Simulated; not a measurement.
# Smallest direct gap on the k points sampled of spinel ZnGa2O4 at several levels of theory

No measured value is used here.

```csv
level (code),value (eV)
LDA+SOC,2.72
PBE,2.80
r²SCAN+SOC,3.38
r²SCANh,4.30
Hartree–Fock,13.66
```

At these levels the smallest gap is indirect and lower: LDA+SOC 2.53, PBE 2.61, r²SCAN+SOC 3.21, r²SCANh 4.12, Hartree–Fock 13.44 eV. Computed values are for a static lattice. Levels without +SOC have no spin–orbit coupling; where heavier elements are present it shifts gaps, mostly down, and can invert bands.  Values are at the measured cell (atoms relaxed with PBEsol); r²SCANh and Hartree–Fock are at this same cell, not relaxed at their own level. Cutoffs and k meshes differ between the levels. The program's density-functional and Hartree–Fock values are scalar-relativistic unless marked +SOC, with PAW data made under PBE.

The program is a code for electronic structure.
